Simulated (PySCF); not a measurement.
# [NH3]+ (SMILES [NH3+]) at NEVPT2(7,7)/SBKJC (core potential)

What is the energy change on altering one bond length of [NH3]+ at NEVPT2(7,7)/SBKJC (core potential)? 

Program for the calculation: PySCF 2.14.0.

12 further runs of the same task are left out: 1 that didn't finish, 11 set aside as unsound or not needed.

### 1 Starting point

[NH3]+ has 4 atoms, charge +1, and is taken as a doublet. SMILES: `[NH3+]`. The coordinates come from a GFN2-xTB relaxation.

Bond lengths: N1–H2 1.028 Å, N1–H3 1.028 Å, N1–H4 1.028 Å. Angles: H2–N1–H3 120.0°, H2–N1–H4 120.0°, H3–N1–H4 120.0°.

### 2 A single-point energy at NEVPT2(7,7)/SBKJC (core potential)

Input file calc.py:

```python
import numpy
from pyscf import gto, scf, mp, mcscf, mrpt

mol = gto.M(
    atom='''
N      0.000265    -0.001550    -0.000624
H      0.965083    -0.451172     1.623842
H     -1.881147    -0.452627    -0.169716
H      0.915799     0.905330    -1.453502
''',
    unit='bohr',
    max_memory=1860,
    ecp={'N': 'sbkjc'},
    basis='sbkjc',
    charge=1,
    spin=1,
    verbose=4,
)

hf = mol.ROHF()
hf.conv_tol = 1e-10
hf.kernel()
if not hf.converged:
    hf = hf.newton().run(hf.mo_coeff, hf.mo_occ)

pt = mp.MP2(scf.addons.convert_to_uhf(hf)).run()
noons, natorbs = mcscf.addons.make_natural_orbitals(pt)
print('natural occupations', numpy.round(noons[:40], 4))
cas = mcscf.CASSCF(hf, 7, 7)
cas.fix_spin_(ss=0.75)
cas.natorb = True
cas.kernel(natorbs)
e_pt2 = mrpt.NEVPT(cas).kernel()
etot = cas.e_tot + e_pt2
print(f'total energy: {etot:.8f} hartree')
```

Command:

```sh
OMP_NUM_THREADS=1 python calc.py
```

Log:

```text
PySCF version 2.14.0

[INPUT] num. atoms = 4
[INPUT] num. electrons = 7
[INPUT] charge = 1
[INPUT] spin (= nelec alpha-beta = 2S) = 1
[INPUT] symmetry False subgroup None
[INPUT] Mole.unit = bohr
[INPUT] Symbol           X                Y                Z      unit          X                Y                Z       unit  Magmom
[INPUT]  1 N      0.000140231961  -0.000820224677  -0.000330206580 AA    0.000265000000  -0.001550000000  -0.000624000000 Bohr   0.0
[INPUT]  2 H      0.510699930246  -0.238749940605   0.859300180535 AA    0.965083000000  -0.451172000000   1.623842000000 Bohr   0.0
[INPUT]  3 H     -0.995460122791  -0.239519893447  -0.089809839528 AA   -1.881147000000  -0.452627000000  -0.169716000000 Bohr   0.0
[INPUT]  4 H      0.484619960583   0.479080004362  -0.769160134427 AA    0.915799000000   0.905330000000  -1.453502000000 Bohr   0.0

nuclear repulsion = 8.61547038756369
number of shells = 10
number of NR pGTOs = 25
number of NR cGTOs = 14
basis = sbkjc
ecp = {'N': 'sbkjc'}

******** <class 'pyscf.scf.rohf.ROHF'> ********
method = ROHF
initial guess = minao
damping factor = 0
level_shift factor = 0
DIIS = <class 'pyscf.scf.diis.CDIIS'>
diis_start_cycle = 1
diis_space = 8
diis_damp = 0
SCF conv_tol = 1e-10
SCF conv_tol_grad = None
SCF max_cycles = 50
direct_scf = True
direct_scf_tol = 1e-13
num. doubly occ = 3  num. singly occ = 1
Set gradient conv threshold to 1e-05
init E= -10.2283219192868
  HOMO = -0.0564504765620688  LUMO = 0.199826305386113  gap/eV = 6.97365
cycle= 1 E= -10.873304689345  delta_E= -0.645  |g|= 0.788  |ddm|= 1.57
  HOMO = -0.824855205396135  LUMO = -0.123095849678106  gap/eV = 19.09584
cycle= 2 E= -11.0564306955457  delta_E= -0.183  |g|= 0.342  |ddm|= 0.723
  HOMO = -0.564696115170294  LUMO = -0.0544469168694257  gap/eV = 13.88459
cycle= 3 E= -11.0850466025114  delta_E= -0.0286  |g|= 0.0269  |ddm|= 0.206
  HOMO = -0.556556924917417  LUMO = -0.0447264965504712  gap/eV = 13.92762
cycle= 4 E= -11.0852718221141  delta_E= -0.000225  |g|= 0.00268  |ddm|= 0.0354
  HOMO = -0.554759109216225  LUMO = -0.0448301736541228  gap/eV = 13.87587
cycle= 5 E= -11.0852740434344  delta_E= -2.22e-06  |g|= 0.000207  |ddm|= 0.00301
  HOMO = -0.554890306639358  LUMO = -0.0447853828172726  gap/eV = 13.88066
cycle= 6 E= -11.0852740655713  delta_E= -2.21e-08  |g|= 1.58e-05  |ddm|= 0.000333
  HOMO = -0.55489413840473  LUMO = -0.0447839623215314  gap/eV = 13.88080
cycle= 7 E= -11.085274065679  delta_E= -1.08e-10  |g|= 1.37e-06  |ddm|= 2.88e-05
  HOMO = -0.55489328298743  LUMO = -0.0447842968298147  gap/eV = 13.88077
cycle= 8 E= -11.0852740656804  delta_E= -1.4e-12  |g|= 1.4e-07  |ddm|= 2.78e-06
  HOMO = -0.554893274580907  LUMO = -0.0447843233669023  gap/eV = 13.88077
Extra cycle  E= -11.0852740656804  delta_E= -1.42e-14  |g|= 3.63e-08  |ddm|= 1.82e-07
converged SCF energy = -11.0852740656804

******** <class 'pyscf.mp.ump2.UMP2'> ********
nocc = (np.int64(4), np.int64(3)), nmo = (14, 14)
E(UMP2) = -11.161163960629  E_corr = -0.0758898949485288
E(SCS-UMP2) = -11.1651289091493  E_corr = -0.0798548434688292
E_corr(same-spin) = -0.0129381120800831
E_corr(oppo-spin) = -0.0629517828684457
natural occupations [1.9909e+00 1.9820e+00 1.9820e+00 9.9540e-01 1.4100e-02 1.4100e-02
 1.0000e-02 5.1000e-03 2.3000e-03 2.3000e-03 1.1000e-03 3.0000e-04
 3.0000e-04 1.0000e-04]

******** <class 'pyscf.mcscf.mc1step.CASSCF'> ********
CAS (4e+3e, 7o), ncore = 0, nvir = 7
max_cycle_macro = 50
max_cycle_micro = 4
conv_tol = 1e-07
conv_tol_grad = None
orbital rotation max_stepsize = 0.02
orbital rotation threshold for CI restart = 0.01
augmented hessian ah_max_cycle = 30
augmented hessian ah_conv_tol = 1e-12
augmented hessian ah_linear dependence = 1e-14
augmented hessian ah_level shift = 1e-08
augmented hessian ah_start_tol = 2.5
augmented hessian ah_start_cycle = 3
augmented hessian ah_grad_trust_region = 3
kf_trust_region = 3
kf_interval = 4
ci_response_space = 4
ci_grad_trust_region = 3
with_dep4 0
natorb = True
canonicalization = True
sorting_mo_energy = False
ao2mo_level = 2
internal_rotation = False
******** <class 'pyscf.fci.addons.SpinPenaltyFCISolver'> ********
max. cycles = 50
conv_tol = 1e-08
davidson only = True
linear dependence = 1e-12
level shift = 0.001
max iter space = 12
nroots = 1
pspace_size = 400
spin = None
CASCI E = -11.1524808947484  S^2 = 0.7500000
Set conv_tol_grad to 0.000316228
macro iter   1 ( 11 JK    4 micro), CASSCF E = -11.1538018495652  dE = -1.32095482e-03  S^2 = 0.7500000
               |grad[o]|=0.0318  |grad[c]|=0.00303  |ddm|=0.0155  |maxRot[o]|=0.0925
macro iter   2 (  3 JK    1 micro), CASSCF E = -11.1538018664206  dE = -1.68554308e-08  S^2 = 0.7500000
               |grad[o]|=0.000105  |grad[c]|=6.34e-05  |ddm|=    0  |maxRot[o]|=0.000209
1-step CASSCF converged in   2 macro ( 14 JK   5 micro) steps
CASSCF canonicalization
Natural occ [1.98434186 1.97651669 1.97651287 1.         0.02143812 0.02143219
 0.01975827]
Natural orbital (expansion on meta-Lowdin AOs) in CAS space
               #1        #2        #3        #4        #5
0 N 2s          -0.76823   0.00013  -0.00018  -0.00110   0.00076
0 N 3s          -0.02929   0.00002  -0.00002  -0.00029   0.00014
0 N 2px          0.00005  -0.73834  -0.02469  -0.24130  -0.04676
0 N 2py         -0.00063  -0.18359   0.30431   0.85834  -0.27226
0 N 2pz         -0.00009  -0.05384  -0.69896   0.38223   0.58188
0 N 3px          0.00000  -0.04507  -0.00151  -0.06038   0.00597
0 N 3py         -0.00001  -0.01121   0.01859   0.21478   0.03477
0 N 3pz          0.00000  -0.00328  -0.04269   0.09564  -0.07432
1 H 1s          -0.36787  -0.25420  -0.45970   0.00023  -0.49941
1 H 2s           0.03068   0.01877   0.03391  -0.00009   0.09398
2 H 1s          -0.36788   0.52519   0.00958   0.00023  -0.05542
2 H 2s           0.03068  -0.03876  -0.00071  -0.00009   0.01051
3 H 1s          -0.36807  -0.27091   0.44989   0.00023   0.55328
3 H 2s           0.03070   0.02000  -0.03320  -0.00009  -0.10393
               #6        #7
0 N 2s           0.00037  -0.61573
0 N 3s           0.00006  -0.12848
0 N 2px         -0.62213  -0.00018
0 N 2py         -0.12631  -0.00138
0 N 2pz         -0.10910   0.00023
0 N 3px          0.07947   0.00004
0 N 3py          0.01613   0.00009
0 N 3pz          0.01394  -0.00006
1 H 1s           0.35118   0.41798
1 H 2s          -0.06600  -0.16243
2 H 1s          -0.60799   0.41800
2 H 2s           0.11437  -0.16244
3 H 1s           0.25610   0.41919
3 H 2s          -0.04812  -0.16267
<CAS-nat-orb|mo-hf>  1      1       -0.99993978
<CAS-nat-orb|mo-hf>  2      2       -0.98668213
<CAS-nat-orb|mo-hf>  3      3       -0.98668208
<CAS-nat-orb|mo-hf>  4      4        0.99988246
<CAS-nat-orb|mo-hf>  5      6        0.70841229
<CAS-nat-orb|mo-hf>  5      8       -0.43242044
<CAS-nat-orb|mo-hf>  5      12      -0.54281788
<CAS-nat-orb|mo-hf>  6      7       -0.70837387
<CAS-nat-orb|mo-hf>  6      9        0.43241611
<CAS-nat-orb|mo-hf>  6      13       0.54287229
<CAS-nat-orb|mo-hf>  7      5       -0.83424594
<CAS-nat-orb|mo-hf>  7      11       0.46940099
CASSCF energy = -11.1538018664206
CASCI E = -11.1538018664206  E(CI) = -19.7692722539843  S^2 = 0.7500000

******** <class 'pyscf.mrpt.nevpt2.NEVPT'> ********
NEVPT2 (4e+3e, 7o), ncore = 0, nvir = 7
root = 0
Natural occ [1.98434186 1.97651669 1.97651287 1.         0.02143812 0.02143219
 0.01975827]
Natural orbital (expansion on meta-Lowdin AOs) in CAS space
               #1        #2        #3        #4        #5
0 N 2s          -0.76823   0.00013  -0.00018  -0.00110   0.00076
0 N 3s          -0.02929   0.00002  -0.00002  -0.00029   0.00014
0 N 2px          0.00005  -0.73834  -0.02469  -0.24130  -0.04676
0 N 2py         -0.00063  -0.18359   0.30431   0.85834  -0.27226
0 N 2pz         -0.00009  -0.05384  -0.69896   0.38223   0.58188
0 N 3px          0.00000  -0.04507  -0.00151  -0.06038   0.00597
0 N 3py         -0.00001  -0.01121   0.01859   0.21478   0.03477
0 N 3pz          0.00000  -0.00328  -0.04269   0.09564  -0.07432
1 H 1s          -0.36787  -0.25420  -0.45970   0.00023  -0.49941
1 H 2s           0.03068   0.01877   0.03391  -0.00009   0.09398
2 H 1s          -0.36788   0.52519   0.00958   0.00023  -0.05542
2 H 2s           0.03068  -0.03876  -0.00071  -0.00009   0.01051
3 H 1s          -0.36807  -0.27091   0.44989   0.00023   0.55328
3 H 2s           0.03070   0.02000  -0.03320  -0.00009  -0.10393
               #6        #7
0 N 2s           0.00037  -0.61573
0 N 3s           0.00006  -0.12848
0 N 2px         -0.62213  -0.00018
0 N 2py         -0.12631  -0.00138
0 N 2pz         -0.10910   0.00023
0 N 3px          0.07947   0.00004
0 N 3py          0.01613   0.00009
0 N 3pz          0.01394  -0.00006
1 H 1s           0.35118   0.41798
1 H 2s          -0.06600  -0.16243
2 H 1s          -0.60799   0.41800
2 H 2s           0.11437  -0.16244
3 H 1s           0.25610   0.41919
3 H 2s          -0.04812  -0.16267
<CAS-nat-orb|mo-hf>  1      1       -0.99993978
<CAS-nat-orb|mo-hf>  2      2       -0.98668213
<CAS-nat-orb|mo-hf>  3      3       -0.98668208
<CAS-nat-orb|mo-hf>  4      4        0.99988246
<CAS-nat-orb|mo-hf>  5      6        0.70841229
<CAS-nat-orb|mo-hf>  5      8       -0.43242044
<CAS-nat-orb|mo-hf>  5      12      -0.54281788
<CAS-nat-orb|mo-hf>  6      7       -0.70837387
<CAS-nat-orb|mo-hf>  6      9        0.43241611
<CAS-nat-orb|mo-hf>  6      13       0.54287229
<CAS-nat-orb|mo-hf>  7      5       -0.83424594
<CAS-nat-orb|mo-hf>  7      11       0.46940099
Sr    (-1)',   E = -0.01696190646200
Si    (+1)',   E = -0.00000000000000
Sijrs (0)  ,   E = 0.00000000000000
Sijr  (+1) ,   E = -0.00000000000000
Srsi  (-1) ,   E = -0.00000000000000
Srs   (-2) ,   E = -0.00530972906011
Sij   (+2) ,   E = 0.00000000000000
Sir   (0)' ,   E = -0.00000000000000
Nevpt2 Energy = -0.022271635522116
total energy: -11.17607350 hartree
```

It took 1.5 s on 1 thread of Intel Xeon Platinum 8259CL at 2.50GHz (Skylake/Cascade Lake), shared host; peak memory 0.12 GiB.

### 3 The distorted shape, same level

Input file input.py:

```python
import numpy
from pyscf import gto, scf, mp, mcscf, mrpt

mol = gto.M(
    atom='''
N      0.796628     0.190142     0.071255
H      1.307188    -0.047788     0.930885
H     -0.995460    -0.239520    -0.089810
H      1.281108     0.670042    -0.697575
''',
    ecp={'N': 'sbkjc'},
    charge=1,
    spin=1,
    verbose=3,
    basis='sbkjc',
    max_memory=1860,
)

myscf = mol.ROHF()
myscf.conv_tol = 1e-10
myscf.kernel()
if not myscf.converged:
    myscf = myscf.newton().run(myscf.mo_coeff, myscf.mo_occ)

pt = mp.MP2(scf.addons.convert_to_uhf(myscf)).run()
noons, natorbs = mcscf.addons.make_natural_orbitals(pt)
print('natural occupations', numpy.round(noons[:40], 4))
cas = mcscf.CASSCF(myscf, 7, 7)
cas.fix_spin_(ss=0.75)
cas.natorb = True
cas.kernel(natorbs)
e_pt2 = mrpt.NEVPT(cas).kernel()
e_tot = cas.e_tot + e_pt2
print('E(%s) = %.9f' % ('NEVPT2', e_tot))
```

Command:

```sh
OMP_NUM_THREADS=1 python input.py
```

Log:

```text
converged SCF energy = -10.931080143094
E(UMP2) = -11.0245630632384  E_corr = -0.0934829201443997
E(SCS-UMP2) = -11.0292116854626  E_corr = -0.0981315423685385
natural occupations [1.9893e+00 1.9788e+00 1.9522e+00 9.9370e-01 4.3300e-02 1.7000e-02
 1.1700e-02 6.9000e-03 2.7000e-03 2.4000e-03 1.4000e-03 4.0000e-04
 2.0000e-04 1.0000e-04]
CASSCF energy = -11.0290126008856
CASCI E = -11.0290126008856  E(CI) = -18.3247155290263  S^2 = 0.7500000
Sr    (-1)',   E = -0.01660568099116
Si    (+1)',   E = -0.00000000000000
Sijrs (0)  ,   E = 0.00000000000000
Sijr  (+1) ,   E = -0.00000000000000
Srsi  (-1) ,   E = -0.00000000000000
Srs   (-2) ,   E = -0.00494484434486
Sij   (+2) ,   E = 0.00000000000000
Sir   (0)' ,   E = -0.00000000000000
Nevpt2 Energy = -0.021550525336018
E(NEVPT2) = -11.050563126
```

It took 1.5 s on 1 thread of Intel Xeon Platinum 8259CL at 2.50GHz (Skylake/Cascade Lake), shared host; peak memory 0.12 GiB.

### 4 Results

Level: NEVPT2(7,7)/SBKJC (core potential).

```
                                                         quantity         value
                                        first shape: total energy  -11.17607 Eh
                                    distorted shape: total energy  -11.05056 Eh
energy change with the N1–H3 bond stretched from 1.028 to 1.850 Å      3.415 eV
```

What this shows: With the N1–H3 bond stretched from 1.028 to 1.850 Å the energy rises by 3.42 eV (79 kcal/mol). The first shape isn't relaxed at this level, so the change isn't measured from a minimum. Mulliken charges (distorted shape) of the mean-field density run from -0.47 on N1 to +0.61 on H3.
